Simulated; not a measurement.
**C2H4O3: harmonic frequencies at the relaxed geometry**

At which frequencies does C2H4O3 vibrate? The task is harmonic frequencies at the relaxed geometry, for C2H4O3. SMILES: COC(=O)O.

Program: the Python package of the program. Level of theory: B3LYP/def2-SVP. These are calculated values, not measurements.

**1. Starting point**

Bond lengths: C1–O2 1.425 Å, O2–C3 1.347 Å, C3–O4 1.218 Å, C3–O5 1.342 Å, C1–H6 1.094 Å, C1–H7 1.095 Å, C1–H8 1.095 Å, O5–H9 0.977 Å. Angles: C1–O2–C3 113.6°, O2–C1–H6 108.1°, O2–C1–H7 110.6°, O2–C1–H8 110.6°, H6–C1–H7 108.4°, H6–C1–H8 108.4°, H7–C1–H8 110.7°, O2–C3–O4 128.3°, O2–C3–O5 109.6°, O4–C3–O5 122.1°, C3–O5–H9 103.4°.

The script holds or builds the structure itself.

**2. The script**

Contents of freq.py:

```python
# -*- coding: utf-8 -*-
"""Vibrations and zero-point energy of C2H4O3."""

import itertools
import warnings

import dft as az
from ase.data import atomic_numbers, covalent_radii
import numpy as np

warnings.simplefilter("ignore", az.DeckWarning)

geometry_ang = [
    ("C", [-1.3768, -0.1932, -0.0308]),
    ("O", [-0.078, -0.7484, -0.2222]),
    ("C", [0.9222, 0.1217, 0.0183]),
    ("O", [0.8431, 1.2854, 0.3676]),
    ("O", [2.1024, -0.4833, -0.1855]),
    ("H", [-2.1144, -0.9706, -0.2487]),
    ("H", [-1.5427, 0.6429, -0.7176]),
    ("H", [-1.5089, 0.1274, 1.0075]),
    ("H", [2.7532, 0.2181, 0.0113]),
]
c2h4o3 = az.Crystal.molecule()
for symbol, xyz in geometry_ang:
    c2h4o3 = c2h4o3.atom(symbol, xyz)

model = (
    c2h4o3.calculation()
    .basis(gaussian="def2-SVP")
    .functional("b3lyp")
)
symbols = [site.symbol for site in c2h4o3.cartesian_sites]
start = np.array([site.position_ang for site in c2h4o3.cartesian_sites], dtype=float)
summary = model.relax(force_tolerance=0.003).run(threads=1).report
end = np.array(summary["positions_ang"])

# pairs closer than 1.2 times the sum of covalent radii, before or after
radius = [covalent_radii[atomic_numbers[s]] for s in symbols]
span = lambda where, i, j: np.linalg.norm(where[i] - where[j])
bonded = [(i, j) for i, j in itertools.combinations(range(len(symbols)), 2) if min(span(start, i, j), span(end, i, j)) < 1.2 * (radius[i] + radius[j])]
print("pair        before    after (A)")
for i, j in bonded:
    print(f"{symbols[i]}{i}-{symbols[j]}{j}".ljust(10), f"{span(start, i, j):8.4f} {span(end, i, j):8.4f}")
for first, second in list(itertools.combinations(bonded, 2)):
    shared = set(first) & set(second)
    if shared and symbols[(j := shared.pop())] != "H":
        i, k = sorted((set(first) | set(second)) - {j})
        u, v = end[i] - end[j], end[k] - end[j]
        angle = np.degrees(np.arccos(np.clip(u @ v / np.linalg.norm(u) / np.linalg.norm(v), -1, 1)))
        print(f"final angle {symbols[i]}{i}-{symbols[j]}{j}-{symbols[k]}{k}: {angle:.2f} deg")

# frequencies need a stationary point, so they are taken at the relaxed geometry
minimum = az.Crystal.molecule()
for symbol, place in zip(symbols, end):
    minimum = minimum.atom(symbol, place.tolist())
vibrating = (
    minimum.calculation()
    .basis(gaussian="def2-SVP")
    .functional("b3lyp")
    .phonons(temperatures=(298.15, 498.15, 100))
)
vib = vibrating.run(threads=1).report["vibrations"]
sums = vib["harmonic_sums"]
modes = [m["omega_inv_cm"] for m in sums["modes_at_gamma"] if m["rigid_motion"] == "no"]
for number, w in enumerate(modes, start=1):
    print(f"mode {number:2d} {w:9.1f} 1/cm {w / 8065.544 * 1000:8.2f} meV")
print("imaginary modes:", sum(w < 0 for w in modes), " zero-point energy:", round(sums["zero_point_energy_ev"], 4), "eV")
print("T (K)   F_vib (eV)   S_vib (meV/K)   C_vib (meV/K)")
for row in zip(sums["temperatures_k"], sums["vibrational_free_energy_ev"], vib["entropy_ev_per_k"], vib["heat_capacity_ev_per_k"]):
    print(f"{row[0]:6.1f} {row[1]:11.4f} {1000 * row[2]:13.4f} {1000 * row[3]:15.4f}")
```

**3. The calls as engine input**

The package turns the script's settings into the engine's input (first run):

```yaml
crystal:
  periodic: [false, false, false]
  atoms:
    - { symbol: C, position_ang: [-1.3768, -0.1932, -0.0308] }
    - { symbol: O, position_ang: [-0.078, -0.7484, -0.2222] }
    - { symbol: C, position_ang: [0.9222, 0.1217, 0.0183] }
    - { symbol: O, position_ang: [0.8431, 1.2854, 0.3676] }
    - { symbol: O, position_ang: [2.1024, -0.4833, -0.1855] }
    - { symbol: H, position_ang: [-2.1144, -0.9706, -0.2487] }
    - { symbol: H, position_ang: [-1.5427, 0.6429, -0.7176] }
    - { symbol: H, position_ang: [-1.5089, 0.1274, 1.0075] }
    - { symbol: H, position_ang: [2.7532, 0.2181, 0.0113] }
basis:
  gaussian:
    orbitals: def2-SVP
hamiltonian:
  xc: b3lyp
relax:
  f_tol: 0.003
```

**4. The run**

Started as:

```console
$ python freq.py
```

Standard output:

```text
pair        before    after (A)
C0-O1        1.4254   1.4266
C0-H5        1.0936   1.0969
C0-H6        1.0947   1.1006
C0-H7        1.0947   1.1006
O1-C2        1.3473   1.3324
C2-O3        1.2176   1.2056
C2-O4        1.3418   1.3403
O4-H8        0.9768   0.9695
final angle O1-C0-H5: 106.00 deg
final angle O1-C0-H6: 110.90 deg
final angle O1-C0-H7: 110.89 deg
final angle C0-O1-C2: 115.70 deg
final angle H5-C0-H6: 110.22 deg
final angle H5-C0-H7: 110.22 deg
final angle H6-C0-H7: 108.61 deg
final angle O1-C2-O3: 126.08 deg
final angle O1-C2-O4: 108.73 deg
final angle O3-C2-O4: 125.19 deg
final angle C2-O4-H8: 106.25 deg
mode  1     110.9 1/cm    13.75 meV
mode  2     177.6 1/cm    22.02 meV
mode  3     293.3 1/cm    36.36 meV
mode  4     535.3 1/cm    66.37 meV
mode  5     558.6 1/cm    69.26 meV
mode  6     677.4 1/cm    83.98 meV
mode  7     800.8 1/cm    99.28 meV
mode  8     927.4 1/cm   114.98 meV
mode  9    1127.8 1/cm   139.82 meV
mode 10    1175.0 1/cm   145.68 meV
mode 11    1214.4 1/cm   150.57 meV
mode 12    1226.3 1/cm   152.04 meV
mode 13    1415.1 1/cm   175.45 meV
mode 14    1458.3 1/cm   180.81 meV
mode 15    1470.7 1/cm   182.34 meV
mode 16    1490.3 1/cm   184.78 meV
mode 17    1867.5 1/cm   231.53 meV
mode 18    3044.4 1/cm   377.46 meV
mode 19    3131.3 1/cm   388.23 meV
mode 20    3170.6 1/cm   393.10 meV
mode 21    3805.4 1/cm   471.81 meV
imaginary modes: 0  zero-point energy: 1.8398 eV
T (K)   F_vib (eV)   S_vib (meV/K)   C_vib (meV/K)
 298.1      1.7898        0.3931          0.4773
 398.1      1.7424        0.5555          0.6519
 498.1      1.6786        0.7188          0.8083
```

Run time: 2.3 min. Hardware: 1 thread of Arm Neoverse V2, shared host; peak memory 0.26 GiB.

**5. What changed from run to run**

The engine's inputs for the other runs:

Run 2, against run 1:

```diff
@@ -4,9 +4,9 @@
-    - { symbol: C, position_ang: [-1.3768, -0.1932, -0.0308] }
-    - { symbol: O, position_ang: [-0.078, -0.7484, -0.2222] }
-    - { symbol: C, position_ang: [0.9222, 0.1217, 0.0183] }
-    - { symbol: O, position_ang: [0.8431, 1.2854, 0.3676] }
-    - { symbol: O, position_ang: [2.1024, -0.4833, -0.1855] }
-    - { symbol: H, position_ang: [-2.1144, -0.9706, -0.2487] }
-    - { symbol: H, position_ang: [-1.5427, 0.6429, -0.7176] }
-    - { symbol: H, position_ang: [-1.5089, 0.1274, 1.0075] }
-    - { symbol: H, position_ang: [2.7532, 0.2181, 0.0113] }
+    - { symbol: C, position_ang: [-1.383878287585142, -0.19091160299330703, -0.029994646878853774] }
+    - { symbol: O, position_ang: [-0.06775038775108115, -0.7107429457696809, -0.21110372551738657] }
+    - { symbol: C, position_ang: [0.9280723824115052, 0.1425582930449203, 0.024447226410213577] }
+    - { symbol: O, position_ang: [0.8116092091783422, 1.291609070267561, 0.3700970062488477] }
+    - { symbol: O, position_ang: [2.0927569344722037, -0.48638660749929874, -0.18631439506468359] }
+    - { symbol: H, position_ang: [-2.0692425033764428, -1.015041172902571, -0.26283816091198925] }
+    - { symbol: H, position_ang: [-1.5668948876687254, 0.6583787936201446, -0.705635300681206] }
+    - { symbol: H, position_ang: [-1.5333501701475138, 0.1466657776895137, 1.0068174547187037] }
+    - { symbol: H, position_ang: [2.7887777104668543, 0.1638703945427183, -0.00557545832364597] }
@@ -18,2 +18,5 @@
-relax:
-  f_tol: 0.003
+phonons:
+  temperatures:
+    t_min: 298.15
+    t_max: 498.15
+    t_step: 100.0
```

**6. Run by run**

From the records of these 2 runs:

```csv
run,kind of run,energy from run 1 (eV),SCF cycles in all,CPU time (s)
1,relaxation,0.0000,66,23
2,phonons,0.0000,339,120
```

**7. Path of the relaxation of run 1**

Relaxation path:

```csv
step,energy from step 1 (eV),largest force component (eV/Å)
1,0.0000,0.9839
2,-0.0393,0.3277
3,-0.0495,0.0919
4,-0.0500,0.0388
5,-0.0501,0.0160
6,-0.0501,0.0041
7,-0.0501,0.0007
```

Step 1 is the start.

Before: Bond lengths: C1–O2 1.425 Å, O2–C3 1.347 Å, C3–O4 1.218 Å, C3–O5 1.342 Å, C1–H6 1.094 Å, C1–H7 1.095 Å, C1–H8 1.095 Å, O5–H9 0.977 Å. Angles: C1–O2–C3 113.6°, O2–C1–H6 108.1°, O2–C1–H7 110.6°, O2–C1–H8 110.6°, H6–C1–H7 108.4°, H6–C1–H8 108.4°, H7–C1–H8 110.7°, O2–C3–O4 128.3°, O2–C3–O5 109.6°, O4–C3–O5 122.1°, C3–O5–H9 103.4°.

After: Bond lengths: C1–O2 1.427 Å, O2–C3 1.332 Å, C3–O4 1.206 Å, C3–O5 1.340 Å, C1–H6 1.097 Å, C1–H7 1.101 Å, C1–H8 1.101 Å, O5–H9 0.970 Å. Angles: C1–O2–C3 115.7°, O2–C1–H6 106.0°, O2–C1–H7 110.9°, O2–C1–H8 110.9°, H6–C1–H7 110.2°, H6–C1–H8 110.2°, H7–C1–H8 108.6°, O2–C3–O4 126.1°, O2–C3–O5 108.7°, O4–C3–O5 125.2°, C3–O5–H9 106.2°.

**8. Vibrations**

Frequencies (cm⁻¹; negative: imaginary): 111, 178, 293, 535, 559, 677, 801, 927, 1128, 1175, 1214, 1226, 1415, 1458, 1471, 1490, 1867, 3044, 3131, 3171, 3805.

**9. Results**

```
                             quantity        value
                        runs compared            2
     moves of the relaxation of run 1            6
               energy gained in run 1     0.050 eV
last largest force component of run 1  0.0007 eV/Å
                    highest frequency    3805 cm⁻¹
                      imaginary modes            0
                    zero-point energy     1.840 eV
```

What this shows: In CPU time, run 2 (phonons) cost about 4.9 times as much as run 1 (relaxation). Run 1: After 6 moves the largest shift is 0.067 Å, of atom 9 (H). All frequencies are real, so the geometry is a minimum. The values are harmonic; measured fundamentals also hold anharmonic shifts, mostly downward for stretches. Caveats:
- The frequencies are harmonic and unscaled, in a modest basis.
- b3lyp holds the VWN-RPA fit, as in Gaussian; the form of ORCA and Turbomole is b3lyp5.
- The result belongs to the one conformer reached from this start, and soft torsions count as harmonic oscillators.
